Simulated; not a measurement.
Pulling on the N1–H2 bond in NH3 (SMILES N) (multiplicity 1 held, fragments rigid). Energies count from the point at 1.014 Å.
Geometry at that point (charge 0, multiplicity 1):
```xyz
4

N      0.00036    -0.00091     0.11165
H     -0.58557    -0.73738    -0.26462
H     -0.34891     0.87822    -0.25226
H      0.93195    -0.13449    -0.26464
```

Restricted levels (R-, RO-) in cc, def2 and unpolarised 6-31G sets keep to the state of the molecule at rest. U- levels take the lowest unrestricted solution at each point, which mixes spins at long bonds. Active spaces are followed from a long bond inwards. Full CI gives the lowest state of the spin. Levels need not reach the same state.

Correlated levels freeze the cores.

The values were computed with an electronic-structure code. Values without a source in brackets are computed.

```
level                            energy at R = 3.243 Å (kcal/mol)
-------------------------------  --------------------------------
U-HF/6-31G                                                  81.67
R-MP2/6-31G                                                   [?]
U-MP2/6-31G                                                100.70
U-SCS-MP2/6-31G                                            101.06
R-CCSD(T)/6-31G                                             92.75
U-CCSD(T)/6-31G                                            100.12
R-CCSDT/6-31G                                               99.92
FIC-MRCISD on CASSCF(2,2)/6-31G                             99.33
FCI/6-31G                                                   99.92
```

At this long bond R-CCSD(T) falls below full CI (92.75 against 99.92 kcal/mol), which is a failure of the method on a closed-shell reference and not the bond's true energy.

Some entries are withheld; supply them.


- R-MP2/6-31G, energy at R = 3.243 Å (kcal/mol): 131.81

Doubts at one or more of the structures used: a spin-contaminated determinant (U-HF/6-31G, U-MP2/6-31G, U-SCS-MP2/6-31G, U-CCSD(T)/6-31G); a restricted determinant that unrestricted orbitals would lower (R-MP2/6-31G, R-CCSD(T)/6-31G, R-CCSDT/6-31G); other coupled-cluster roots lie near (R-CCSD(T)/6-31G, R-CCSDT/6-31G); T1 above 0.05 (R-CCSD(T)/6-31G, R-CCSDT/6-31G).
